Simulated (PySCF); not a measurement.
Geometries of 2 isomers of C4H11N, from PySCF 2.14.0, PBE0-D3(BJ)/def2-SVP geometry optimisation, gas phase. One conformer each, no zero-point energy, no frequencies.

Question: Which isomer lies lower at this level?
A.
```xyz
16
angstrom
C      0.660    1.473   -1.197
C      0.834    0.493   -0.050
N     -0.134   -0.583   -0.045
C     -1.490   -0.143    0.152
C      0.229   -1.630    0.872
H      1.509    2.171   -1.234
H     -0.254    2.077   -1.098
H      0.609    0.933   -2.155
H      1.832    0.031   -0.129
H      0.832    1.048    0.920
H     -2.175   -1.003    0.091
H     -1.654    0.349    1.140
H     -1.790    0.570   -0.630
H      0.239   -1.303    1.938
H     -0.480   -2.469    0.790
H      1.233   -2.015    0.633
```
B.
```xyz
16
angstrom
C      1.323   -1.117   -0.891
C      0.746   -0.568    0.403
C     -0.207    0.614    0.237
C     -1.447    0.260   -0.568
N     -0.620    1.059    1.558
H      2.062   -1.908   -0.691
H      0.546   -1.554   -1.537
H      1.832   -0.330   -1.472
H      1.574   -0.246    1.059
H      0.212   -1.357    0.960
H      0.345    1.401   -0.329
H     -2.123    1.126   -0.647
H     -1.196   -0.053   -1.592
H     -2.000   -0.554   -0.072
H     -1.234    1.868    1.483
H      0.188    1.361    2.099
```

Answer: B. That is `CC[C@@H](C)N` (sec-butylamine), 10.9 kcal/mol below the other.

| SMILES | atoms numbered as above | E (Eh) | relative (kcal/mol) | relative (kJ/mol) | dipole (D) |
| --- | --- | --- | --- | --- | --- |
| CC[C@@H](C)N | [CH3:1][CH2:2][C@@H:3]([CH3:4])[NH2:5] | -213.39561 | 0.0 | 0.0 | 1.23 |
| CCN(C)C | [CH3:1][CH2:2][N:3]([CH3:4])[CH3:5] | -213.37817 | 10.9 | 45.8 | 0.40 |

As drawn, the lower has an N–H bond, which the higher lacks.

Of two timed runs behind this (PBE0-D3(BJ)/def2-SVP geometry optimisation; inputs of 16 atoms), the shorter took 44 s of wall time and the longer 56 s, on one thread (processor not recorded).
